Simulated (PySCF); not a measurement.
Functional benchmark on one molecule

Molecule: SMILES C(C(C)C)(N)=O, C₄H₉NO.

Molfile (atoms numbered from 1):
```
C4H9NO
     RDKit          3D

 15 14  0  0  0  0  0  0  0  0999 V2000
   -0.7848   -1.2913    0.2422 C   0  0  0  0  0  0  0  0  0  0  0  0
   -0.0959    0.0111   -0.1723 C   0  0  0  0  0  0  0  0  0  0  0  0
   -1.1012    1.1019   -0.5034 C   0  0  0  0  0  0  0  0  0  0  0  0
    0.8211    0.4672    0.9607 C   0  0  0  0  0  0  0  0  0  0  0  0
    2.0577   -0.0990    0.9597 N   0  0  0  0  0  0  0  0  0  0  0  0
    0.4625    1.2436    1.8220 O   0  0  0  0  0  0  0  0  0  0  0  0
   -1.4061   -1.1250    1.1359 H   0  0  0  0  0  0  0  0  0  0  0  0
   -1.4380   -1.6598   -0.5634 H   0  0  0  0  0  0  0  0  0  0  0  0
   -0.0567   -2.0817    0.4808 H   0  0  0  0  0  0  0  0  0  0  0  0
    0.5283   -0.1931   -1.0613 H   0  0  0  0  0  0  0  0  0  0  0  0
   -1.7970    0.7674   -1.2875 H   0  0  0  0  0  0  0  0  0  0  0  0
   -0.6023    2.0184   -0.8511 H   0  0  0  0  0  0  0  0  0  0  0  0
   -1.6759    1.3639    0.3965 H   0  0  0  0  0  0  0  0  0  0  0  0
    2.6914    0.1249    1.7156 H   0  0  0  0  0  0  0  0  0  0  0  0
    2.3640   -0.7245    0.2299 H   0  0  0  0  0  0  0  0  0  0  0  0
  1  2  1  0
  2  3  1  0
  2  4  1  0
  4  5  1  0
  4  6  2  0
  1  7  1  0
  1  8  1  0
  1  9  1  0
  2 10  1  0
  3 11  1  0
  3 12  1  0
  3 13  1  0
  5 14  1  0
  5 15  1  0
M  END
```

Geometry PBE0-D3(BJ)/def2-SVP throughout; GIAO in PySCF, gas phase, one conformer, non-relativistic; equivalent atoms averaged; basis pcSseg-1.

Reference values (measured; solution, not stated per compound (mostly CDCl3 or CCl4); Pretsch, Buehlmann, Badertscher, Structure Determination of Organic Compounds, 4th ed. (2009)): δ(C2) = 34.9 ppm, δ(C1/C3) = 19.5 ppm, δ(H10) = 2.44 ppm, δ(H7/H8/H9/H11/H12/H13) = 1.18 ppm. Computed shifts are taken against TMS, calculated as an isolated molecule at each level.

Q: How do the functionals HF, LDA, PBE, BLYP, BP86, OPBE, KT2, KT3, B97-D, B3LYP, PBE0, mPW1PW91, WP04, B97-2, BHandHLYP, CAM-B3LYP, wB97X-D, LC-wPBE perform against the reference? Times are CPU seconds on shared hosts with different chips, so compare them loosely; the GGAs took longer than the global hybrids here, which isn't the general rule, and the cause wasn't traced.

A: 
| functional | kind | C2 | C1/C3 | H10 | H7/H8/H9/H11/H12/H13 | mean abs. error C | mean abs. error H | core-s |
| --- | --- | --- | --- | --- | --- | --- | --- | --- |
| HF | Hartree–Fock | 32.1 | 19.7 | 1.42 | 1.16 | 1.5 | 0.52 | 5.2 |
| LDA | LDA | 37.9 | 21.7 | 2.04 | 1.05 | 2.6 | 0.26 | 15 |
| PBE | GGA | 37.3 | 22.2 | 1.96 | 1.07 | 2.5 | 0.29 | 20 |
| BLYP | GGA | 38.7 | 23.0 | 1.93 | 1.10 | 3.7 | 0.29 | 20 |
| BP86 | GGA | 37.5 | 22.3 | 1.94 | 1.09 | 2.7 | 0.29 | 21 |
| OPBE | GGA | 35.3 | 21.2 | 1.95 | 1.07 | 1.0 | 0.30 | 21 |
| KT2 | GGA | 36.4 | 22.0 | 1.93 | 1.08 | 2.0 | 0.30 | 23 |
| KT3 | GGA | 36.3 | 22.0 | 1.91 | 1.08 | 1.9 | 0.31 | 23 |
| B97-D | GGA | 37.2 | 22.4 | 1.92 | 1.11 | 2.6 | 0.29 | 22 |
| B3LYP | global hybrid | 37.5 | 22.1 | 1.80 | 1.10 | 2.6 | 0.36 | 14 |
| PBE0 | global hybrid | 36.3 | 21.4 | 1.74 | 1.10 | 1.6 | 0.39 | 16 |
| mPW1PW91 | global hybrid | 36.0 | 21.3 | 1.77 | 1.09 | 1.5 | 0.38 | 13 |
| WP04 | global hybrid | 39.4 | 22.3 | 1.74 | 1.10 | 3.7 | 0.39 | 10 |
| B97-2 | global hybrid | 35.9 | 21.5 | 1.78 | 1.10 | 1.5 | 0.37 | 10 |
| BHandHLYP | global hybrid | 35.7 | 21.1 | 1.64 | 1.12 | 1.2 | 0.43 | 9.8 |
| CAM-B3LYP | range-separated hybrid | 36.7 | 21.3 | 1.72 | 1.10 | 1.8 | 0.40 | 13 |
| wB97X-D | range-separated hybrid | 36.0 | 21.3 | 1.70 | 1.09 | 1.5 | 0.41 | 13 |
| LC-wPBE | range-separated hybrid | 34.7 | 20.1 | 1.65 | 1.07 | 0.4 | 0.45 | 19 |

For 13C the closest is LC-wPBE (0.4 ppm) and the furthest BLYP (3.7 ppm).

For 1H the closest is LDA (0.26 ppm) and the furthest HF (0.52 ppm). One molecule is a small sample, and vibrational and solvent effects are absent from the calculation.

Hardware for the timed runs behind this: one thread of Arm Neoverse V2 (where recorded). Some machines were shared with other jobs.
